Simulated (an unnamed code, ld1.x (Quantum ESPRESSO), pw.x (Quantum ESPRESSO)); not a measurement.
## From atom to crystal: PAW potential for astatine

astatine (At), PAW, made with ld1.x (Quantum ESPRESSO) 7.5 (LDA (PW92), scalar-relativistic). Core [Xe] 4f14, reference 5d10 6s2 6p5. Waves: 6s (bound): rcut 1.55, rcutus 1.85 bohr; 6s channel at 1.45 Ry: rcut 1.55, rcutus 1.85 bohr; 6p (bound): rcut 1.75, rcutus 1.90 bohr; 6p channel at 1.2 Ry: rcut 1.75, rcutus 1.90 bohr; 5d (bound): rcut 1.30, rcutus 1.60 bohr; 5d channel at -1.4 Ry: rcut 1.30, rcutus 1.60 bohr. Local part: all-electron potential smoothed inside 1.40 bohr (lloc = -1). Core correction: Bessel-smoothed model core, default radius (core density twice the valence density). Augmentation charge: GAUSS, radius 1.25 bohr.

Atomic tests: cutoffs needed: 45 Ry and 100 Ry (the cutoffs (Ry, on a coarse ladder) from which the occupation-weighted sum of valence levels, in a spherical-Bessel basis at the reference potential, stays within 10 and 1 mRy of its value at 400 Ry); ghost test: ghost states, extra bound levels that the all-electron valence spectrum of the same l lacks: s at -187.0 eV, p at -68.8 eV, d at -35.5 eV; a true bound ghost makes a file unfit for plane-wave use (spherical-Bessel basis up to 400 Ry, 20 bohr box); configuration tests: test run stopped at test 4 of 9 (negative rho).

Crystal test: bcc At in pw.x 7.5, no spin, 11³ k-points, Fermi–Dirac smearing 0.01 Ry, cutoffs 120/900 Ry. The reference is all-electron LAPW (unnamed code) with the same functional, mesh and smearing; V0 and B0 come from Birch–Murnaghan fits to the pressures at five volumes. Errors are pseudo minus all-electron; Δ is the rms difference of the E(V) curves that follow from these fits, minima aligned, over ±6 % about the mean V0. Mesh and smearing are coarse, so the numbers serve the comparison and aren't converged zero-temperature values; the lattice is a test structure that the element need not adopt.

```csv
V (Å³/atom),P all-electron (GPa),P pseudo (GPa)
34.357,1.84,-8.49
35.261,0.77,-7.97
36.165,-0.14,-7.43
37.069,-0.92,-6.96
37.973,-1.58,-6.48
```

All-electron: a0 = 4.161 Å (V0 = 36.01 Å³/atom), B0 = 34.5 GPa.

Pseudopotential: mean pressure error (GPa): -7.46. The pressure does not cross zero within the volumes sampled, so no fit is given. This is a poor potential for the solid. The pseudo pressure rises with volume over the whole range, a mechanical instability. Note: ghost states, extra bound levels that the all-electron valence spectrum of the same l lacks: s at -187.0 eV, p at -68.8 eV, d at -35.5 eV. A true bound ghost makes a file unfit for plane-wave use. Atomic configuration tests: test run stopped at test 4 of 9 (negative rho). The logarithmic derivative shows an extra or strongly shifted pseudo pole above the reference energy (d near -2.63 Ry).

Problem. At the middle volume, how do free energy and pressure move when the wave cutoff is lowered (ecutrho held at 900 Ry)?

Solution.

```
cutoff (Ry)  shift of F (meV/atom)  shift of P (GPa)
         54               +23696.4           -375.84
```

Input at the middle volume:

```
&control
  calculation='scf', prefix='x', pseudo_dir='./', outdir='./tmp', tstress=.true., disk_io='low'
/
&system
  ibrav=0, nat=1, ntyp=1, ecutwfc=120, ecutrho=900, nbnd=17,
  occupations='smearing', smearing='fd', degauss=0.01
/
&electrons
  conv_thr=1e-09, mixing_beta=0.4, electron_maxstep=70
/
ATOMIC_SPECIES
At 1.0 At.UPF
CELL_PARAMETERS angstrom
  -2.08325689 2.08325689 2.08325689
  2.08325689 -2.08325689 2.08325689
  2.08325689 2.08325689 -2.08325689
ATOMIC_POSITIONS crystal
At 0.0000 0.0000 0.0000
K_POINTS automatic
11 11 11 0 0 0
```

```bash
pw.x < At.scf.in > At.scf.out
```

Lines of the output:

```
Message from routine setup:
     using ibrav=0 with symmetry is DISCOURAGED, use correct ibrav instead
     lattice parameter (alat)  =       6.8187  a.u.
     unit-cell volume          =     244.0535 (a.u.)^3
     number of electrons       =        17.00
     number of Kohn-Sham states=           17
     kinetic-energy cutoff     =     120.0000  Ry
     charge density cutoff     =     900.0000  Ry
     scf convergence threshold =      1.0E-09
     Exchange-correlation= SLA  PW   NOGX NOGC
     number of k points=    56  Fermi-Dirac smearing, width (Ry)=  0.0100
     iteration #  1     ecut=   120.00 Ry     beta= 0.40
     total energy              =    -977.76366452 Ry
     estimated scf accuracy    <      54.66612665 Ry
     iteration #  2     ecut=   120.00 Ry     beta= 0.40
     total energy              =    -995.63735925 Ry
     estimated scf accuracy    <       2.47840781 Ry
     iteration #  3     ecut=   120.00 Ry     beta= 0.40
     total energy              =    -998.50271071 Ry
     estimated scf accuracy    <       0.40660284 Ry
     iteration #  4     ecut=   120.00 Ry     beta= 0.40
     total energy              =   -1001.93905688 Ry
     estimated scf accuracy    <       0.39978804 Ry
     iteration #  5     ecut=   120.00 Ry     beta= 0.40
     total energy              =   -1002.10592453 Ry
     estimated scf accuracy    <       0.23192932 Ry
     iteration #  6     ecut=   120.00 Ry     beta= 0.40
     total energy              =   -1001.85585879 Ry
     estimated scf accuracy    <       0.23938391 Ry
     iteration #  7     ecut=   120.00 Ry     beta= 0.40
     negative rho (up, down):  1.200E-01 0.000E+00
     total energy              =   -1002.94932212 Ry
     estimated scf accuracy    <       0.25814743 Ry
     iteration #  8     ecut=   120.00 Ry     beta= 0.40
     negative rho (up, down):  1.737E-02 0.000E+00
     total energy              =   -1003.48569696 Ry
     estimated scf accuracy    <       0.75280062 Ry
     [... 12 iterations left out ...]
     iteration # 21     ecut=   120.00 Ry     beta= 0.40
     total energy              =   -1004.04691853 Ry
     estimated scf accuracy    <       0.00061839 Ry
     iteration # 22     ecut=   120.00 Ry     beta= 0.40
     total energy              =   -1004.04713228 Ry
     estimated scf accuracy    <       0.00004569 Ry
     iteration # 23     ecut=   120.00 Ry     beta= 0.40
     total energy              =   -1004.04713381 Ry
     estimated scf accuracy    <       0.00000302 Ry
     iteration # 24     ecut=   120.00 Ry     beta= 0.40
     total energy              =   -1004.04713676 Ry
     estimated scf accuracy    <       0.00000039 Ry
     iteration # 25     ecut=   120.00 Ry     beta= 0.40
     total energy              =   -1004.04713705 Ry
     estimated scf accuracy    <       0.00000005 Ry
     iteration # 26     ecut=   120.00 Ry     beta= 0.40
     total energy              =   -1004.04713715 Ry
     estimated scf accuracy    <          1.2E-09 Ry
     iteration # 27     ecut=   120.00 Ry     beta= 0.40
     total energy              =   -1004.04713715 Ry
     estimated scf accuracy    <          1.4E-09 Ry
     iteration # 28     ecut=   120.00 Ry     beta= 0.40
     the Fermi energy is     3.5763 ev
!    total energy              =   -1004.04713715 Ry
     estimated scf accuracy    <          4.9E-11 Ry
     smearing contrib. (-TS)   =      -0.04036962 Ry
     The total energy is F=E-TS. E is the sum of the following terms:
     one-electron contribution =    -130.66566660 Ry
     hartree contribution      =      76.36508846 Ry
     xc contribution           =    -104.25881509 Ry
     ewald contribution        =    -133.57834821 Ry
     one-center paw contrib.   =    -711.86902609 Ry
     convergence has been achieved in  28 iterations
          total   stress  (Ry/bohr**3)                   (kbar)     P=      -74.27
```

The run at the middle volume (56 k-points, 28 iterations) took about 4.2 min on one core of a shared host (Neoverse-V1, 32 threads, 247 GiB, load 16).
